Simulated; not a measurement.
C3H6OS can be A, `CCC(=O)S`, or B, `OC1CCS1`.

Program: an electronic-structure code. Geometries: PBE0-D4/def2-TZVP. ΔE: electronic, gas phase. CCSD(T)/CBS is the MP2 limit (def2-TZVPP, def2-QZVPP) plus CCSD(T) − MP2 in def2-TZVPP, frozen cores. DFT in def2-TZVPP. B3LYP here is the variant with VWN-RPA as its local correlation; programs differ in this. Each species was taken in one conformer, which may not be the lowest.

A:

Z-matrix (Å, degrees):
```
C
C 1 1.514
H 1 1.091 2 110.3
H 1 1.091 2 111.0 3 120.3
H 1 1.091 2 111.0 3 -120.3
C 2 1.508 1 112.9 3 180.0
H 2 1.096 1 111.6 3 58.9
H 2 1.096 1 111.6 3 -58.9
S 6 1.793 2 112.6 1 -179.9
O 6 1.197 2 124.8 1 0.1
H 9 1.342 6 93.9 2 -180.0
```

B:

Z-matrix (Å, degrees):
```
C
C 1 1.527
O 1 1.395 2 109.8
S 1 1.846 2 90.7 3 117.2
H 1 1.094 2 116.4 3 -127.7
C 2 1.532 1 96.9 3 -100.5
H 2 1.091 1 110.7 3 143.7
H 2 1.092 1 112.8 3 21.2
H 3 0.961 1 109.0 2 168.4
H 6 1.089 2 116.0 1 -133.8
H 6 1.090 2 113.9 1 97.4
```

Task: Which isomer does CCSD(T)/CBS put lower? Give the gap. (Best estimate.)

Result: the program gave: A, by 78.3 kJ/mol.

Task: Give E(B) − E(A) in kJ/mol with PBE-D4, B3LYP-D4, MP2/def2-TZVPP, CCSD(T)/def2-TZVPP, B3LYP, B2PLYP, ωB97M-V. (Best estimate.)

Result: Computed: PBE-D4 89.5, B3LYP-D4 98.8, MP2/def2-TZVPP 80.2, CCSD(T)/def2-TZVPP 83.9, B3LYP 102.0, B2PLYP 96.4, ωB97M-V 81.1. None reverses the order clearly.

Largest T1 diagnostic: 0.014.

From PBE to PBE0 (25 % exact exchange), in def2-TZVPP and without D4, E(B) − E(A) moves by −12.0 kJ/mol. In def2-TZVPP, CCSD(T) changes the Hartree–Fock value by −17.2 kJ/mol (the triples alone add +1.5 kJ/mol) and MP2 changes it by −20.9 kJ/mol.

Wall-clock times of runs on species here (11 atoms): PBE-D4/def2-TZVPP single point (2 runs), 2.1 to 2.4 s each; PBE0-D4/def2-TZVPP single point (2 runs), 2.6 to 2.9 s each; B3LYP-D4/def2-TZVPP single point (2 runs), 4.1 to 4.6 s each; MP2/def2-QZVPP single point (2 runs), 23 to 24 s each; PBE0-D4/def2-TZVP relaxation (2 runs), 27 to 40 s each; CCSD(T)/def2-TZVPP single point (2 runs), 2.4 to 2.5 min each. They ran on 4 threads of Arm Neoverse V1 or Arm Neoverse V2. The hosts were shared with other jobs. The program was a development build.
